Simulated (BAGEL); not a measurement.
**singlet [C2HF2]+, step by step**

Wanted: the energy (singlet [C2HF2]+, HF/def2-SVP), then the energy (doublet C2HF2, NEVPT2(3,3)/def2-SVP), then the energy (doublet C2HF2, CASPT2(3,3)/def2-SVP) of C2HF2. 

The results are computed with BAGEL 1.2.2.

### Step 1. Starting point

[C2HF2]+: 5 atoms, total charge +1, spin state singlet. SMILES of the parent species: `[CH]=C(F)F`. The C1–H5 distance was set to 1.715 Å, away from the relaxed value. That shape belongs to the parent species and isn't relaxed for this state. At this shape a bond of the SMILES string is far longer than usual.

Bond lengths: C1–C2 1.301 Å, C2–F3 1.313 Å, C2–F4 1.320 Å. Angles: C1–C2–F3 125.0°, C1–C2–F4 125.4°, F3–C2–F4 109.6°. A long bond or contact: C1–H5 1.715 Å.

### Step 2. A single-point energy at HF/def2-SVP (density fitting with svp-jkfit) (run 1)

Input file input.json:

```json
{ "bagel" : [

{
  "title" : "molecule",
  "basis" : "svp",
  "df_basis" : "svp-jkfit",
  "angstrom" : true,
  "geometry" : [
    { "atom" : "C", "xyz" : [    0.336838,    0.497622,    0.314198 ] },
    { "atom" : "C", "xyz" : [    0.528638,   -0.781178,    0.453698 ] },
    { "atom" : "F", "xyz" : [    1.408838,   -1.326778,    1.261598 ] },
    { "atom" : "F", "xyz" : [   -0.127562,   -1.728278,   -0.191202 ] },
    { "atom" : "H", "xyz" : [   -0.636600,    1.604500,   -0.563400 ] }
  ]
},
{
  "title" : "hf",
  "charge" : 1
},
{
  "title" : "print",
  "file" : "orbitals.molden",
  "orbitals" : true
}

]}
```

Launch:

```
$ BAGEL_NUM_THREADS=1 BAGEL input.json > input.out
```

The log of the run:

```text
* using 1 threads per process

  ===============================================================
  ===============================================================

  *** Geometry ***

  { "atom" : "C", "xyz" : [      0.636532,      0.940369,      0.593748 ] },
  { "atom" : "C", "xyz" : [      0.998981,     -1.476212,      0.857365 ] },
  { "atom" : "F", "xyz" : [      2.662318,     -2.507247,      2.384075 ] },
  { "atom" : "F", "xyz" : [     -0.241057,     -3.265972,     -0.361319 ] },
  { "atom" : "H", "xyz" : [     -1.203000,      3.032066,     -1.064672 ] },

  Number of auxiliary basis functions:      322

  Since a DF basis is specified, we compute 2- and 3-index integrals:
    o Being stored without compression. Storage requirement is 0.010 GB

  Number of basis functions:       61
  Number of electrons      :       31

    * METHOD: MOLECULE                             0.09

  *** RHF ***

  === Nuclear Repulsion ===
   108.1115567152

      * DIIS with orbital gradients will be used.

  === RHF iteration (svp) ===
      0       -274.18860107          0.02462693           0.02
      1       -274.29828339          0.01640988           0.02
      2       -274.36241995          0.00203867           0.02
[... 12 lines of this table left out ...]
     15       -274.36487266          0.00000000           0.02
    * SCF iteration converged.

    * Permanent dipole moment:
           (    0.948042,    -2.853284,     0.798825) a.u.

    * METHOD: HF                                   0.39

    * METHOD: PRINT                                0.01

  ===============================================================
```

Wall time 0.63 s (1 thread of Arm Neoverse V1, shared host); peak memory 0.14 GiB.

### Step 3. Doublet neutral C2HF2: the energy at NEVPT2(3,3)/def2-SVP (density fitting with svp-jkfit) (run 2)

Changes to input.json since step 2:

```diff
@@ -20,2 +20,23 @@
 {
+  "title" : "casscf",
+  "nstate" : 1,
+  "nact" : 3,
+  "nclosed" : 14,
+  "nspin" : 1,
+  "active" : [14, 16, 17],
+  "maxiter" : 200,
+  "natocc" : true
+},
+{
+  "title" : "nevpt2",
+  "nstate" : 1,
+  "nact" : 3,
+  "nclosed" : 14,
+  "nspin" : 1,
+  "active" : [14, 16, 17],
+  "maxiter" : 200,
+  "natocc" : true,
+  "ncore" : 4
+},
+{
   "title" : "print",
```

Launch:

```
$ BAGEL_NUM_THREADS=1 BAGEL input.json > input.out
```

The log of the run:

```text
* using 1 threads per process

  ===============================================================
  ===============================================================

  *** Geometry ***

[... 29 lines left out ...]
    * SCF iteration converged.
[... 1 line left out ...]
    * Permanent dipole moment:
[... 28 lines left out ...]
    * Second-order optimization converged. *
[... 11 lines left out ...]
     * ci vector, state   0, <S^2> = 0.7500
[... 5 lines left out ...]
    * METHOD: CASSCF                               1.25

    * freezing 4 orbitals

  === DF-NEVPT2 calculation ===

    * 3-index integral transformation done
    * assembly done

      NEVPT2 correlation energy:   -0.5751067220      0.09

          (+0)     -0.4965400421
          (+0)'    -0.0157923221
          (+1)     -0.0131375079
          (+1)'    -0.0002354411
          (+2)     -0.0003508033
          (-1)     -0.0353680481
          (-1)'    -0.0049853691
          (-2)     -0.0086971882

      NEVPT2 total energy:       -275.3585780639

    * METHOD: NEVPT2                               0.13

    * METHOD: PRINT                                0.01

  ===============================================================
```

It took 2 s on 1 thread of Arm Neoverse V1, shared host; peak memory 0.14 GiB.

### Step 4. Doublet neutral C2HF2: the energy at CASPT2(3,3)/def2-SVP (density fitting with svp-jkfit) (run 3)

Input file caspt2.json:

```json
{ "bagel": [

{
  "title": "molecule",
  "basis": "svp",
  "df_basis": "svp-jkfit",
  "angstrom": true,
  "geometry": [
    { "atom": "C", "xyz": [       0.336838,       0.497622,       0.314198 ] },
    { "atom": "C", "xyz": [       0.528638,      -0.781178,       0.453698 ] },
    { "atom": "F", "xyz": [       1.408838,      -1.326778,       1.261598 ] },
    { "atom": "F", "xyz": [      -0.127562,      -1.728278,      -0.191202 ] },
    { "atom": "H", "xyz": [      -0.636600,       1.604500,      -0.563400 ] }
  ]
},

{ "title": "hf", "charge": 1 },

{ "title": "casscf", "nstate": 1, "nact": 3, "nclosed": 14, "nspin": 1, "active": [14, 16, 17], "maxiter": 200, "natocc": true },

{ "title": "print", "file": "orbitals.molden", "orbitals": true },

{ "title": "smith", "method": "caspt2", "ms": true, "xms": true, "sssr": true, "shift": 0.2, "shift_imag": true, "ncore": 4 }

]}
```

Launch:

```
$ BAGEL_NUM_THREADS=1 BAGEL caspt2.json > caspt2.out
```

The log of the run:

```text
* using 1 threads per process

  ===============================================================
  ===============================================================

  *** Geometry ***

[... 31 lines left out ...]
    * Permanent dipole moment:
[... 40 lines left out ...]
     * ci vector, state   0, <S^2> = 0.7500
[... 23 lines left out ...]
       #      aibj      arbs      arbi      airj      risj      airs      arst      rist         Etot      error   time
[... 8 lines left out ...]
      ------------------------------------------------------------------------------------------------------------------

    * CASPT2 energy : state  0     -275.3673893183
        w/o shift correction       -275.3651034165
        reference weight              0.8649172185

    * METHOD: SMITH                                0.32

  ===============================================================
```

It took 2.2 s on 1 thread of Arm Neoverse V1, shared host; peak memory 0.14 GiB.

### Step 5. Results

| quantity | value |
| --- | --- |
| run 1, HF/def2-SVP: total energy | -274.36487 Eh |
| run 1, HF/def2-SVP: HOMO energy | -19.53 eV |
| run 1, HF/def2-SVP: LUMO energy | -8.73 eV |
| run 1, HF/def2-SVP: HOMO–LUMO gap | 10.80 eV |
| doublet neutral C2HF2, run 2: total energy | -275.35858 Eh |
| doublet neutral C2HF2, run 3: total energy | -275.36739 Eh |
